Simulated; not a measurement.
Process, species as SMILES: N (NH3) → N (NH3) as triplet, charge 0 (to the triplet)

Wanted: adiabatic triplet-singlet gap, E(triplet) - E(singlet) (electronic), in eV. Conventions: 6-31G* and kin with 6d, 5d where marked; open shells spin-unrestricted; dispersion terms only where a functional's name holds one; no spin-orbit coupling; non-relativistic. First-principles rows: single points at B3LYP-D3(BJ) geometries. Levels can end on unlike triplets.

```json
[
 {"species": "N (NH3)", "coefficient": "-1", "E at B3LYP/6-31G*, Eh": "-56.54778", "E at wB97M-V/def2-TZVPD, Eh": "-56.55014"},
 {"species": "N (NH3) as triplet, charge 0", "coefficient": "+1", "E at B3LYP/6-31G*, Eh": "-56.33553", "E at wB97M-V/def2-TZVPD, Eh": "-56.34353"}
]
```

 1 Eh = 27.2114 eV.

**Question.** Compute it at each level from the table.

**Answer.** 
- B3LYP/6-31G*: the sum of coefficient times E is 0.21225 Eh, or 5.776 eV. Result: 5.78 eV.
- wB97M-V/def2-TZVPD: the sum of coefficient times E is 0.20661 Eh, or 5.622 eV. Result: 5.62 eV.
